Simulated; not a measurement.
**What a trial cell of YZn3 relaxes into**

Method: DFT PBE, scalar-relativistic, plane waves, PAW. Cutoff 420 eV, Γ-centred k mesh, Gaussian smearing, no spin polarisation in the final step.

The start puts YZn3 on the Cu3Au (L1_2) structure type (Pm-3m, No. 221), with Y in place of Au, Zn in place of Cu, at a guessed volume.

```yaml
crystal:
  lattice:
    - [4.19298, 0.00000, 0.00000]
    - [0.00000, 4.19298, 0.00000]
    - [0.00000, 0.00000, 4.19298]
  atoms:
    - { symbol: Y, position: [0.00000, 0.00000, 0.00000] }
    - { symbol: Zn, position: [0.00000, 0.50000, 0.50000] }
    - { symbol: Zn, position: [0.50000, 0.00000, 0.50000] }
    - { symbol: Zn, position: [0.50000, 0.50000, 0.00000] }
```

Steps on the 4×4×4 mesh (4 atoms). 4 of 4 steps are shown, and the free energy counts from the last. Trial steps that were taken back and renewals of the plane-wave basis can be among the rows.

| step | ΔF (meV/atom) | V (Å³/atom) | P (GPa) |
| --- | --- | --- | --- |
| 1 | 14.9 | 18.43 | 4.34 |
| 2 | 5.0 | 20.29 | -1.99 |
| 3 | 0.4 | 19.67 | -0.21 |
| 4 | 0.0 | 19.67 | -0.22 |

A final relaxation ran on a 12×12×12 mesh. The relaxed crystal, Pm-3m (No. 221):

```cif
data_structure
_symmetry_space_group_name_H-M 'Pm-3m'
_symmetry_Int_Tables_number 221
_cell_length_a 4.2705
_cell_length_b 4.2705
_cell_length_c 4.2705
_cell_angle_alpha 90.000
_cell_angle_beta 90.000
_cell_angle_gamma 90.000
_cell_volume 77.88
loop_
_atom_site_label
_atom_site_type_symbol
_atom_site_symmetry_multiplicity
_atom_site_Wyckoff_symbol
_atom_site_fract_x
_atom_site_fract_y
_atom_site_fract_z
_atom_site_occupancy
Y1 Y 1 a 0.00000 0.00000 0.00000 1
Zn1 Zn 3 c 0.00000 0.50000 0.50000 1
```

| Item | Value |
| --- | --- |
| Volume per atom | 19.47 Å³ |
| Density | 6.08 g/cm³ |
| Energy over the elements | -0.23 eV/atom |
| Gap on the 12×12×12 mesh | 0 eV (a metal) |

Energies over the elements count from the elements' standard structures at the same level, with no empirical corrections.

The final run used a 12×12×12 mesh on its 4-atom cell and 0.10 eV smearing. For metals, differences of a few meV/atom aren't resolved.

A structure relaxed within its symmetry needn't be a true minimum.

Cost: 3 runs of about 1.3 core-minutes in all, on AMD EPYC 7R43 (Zen 3) (shared hosts).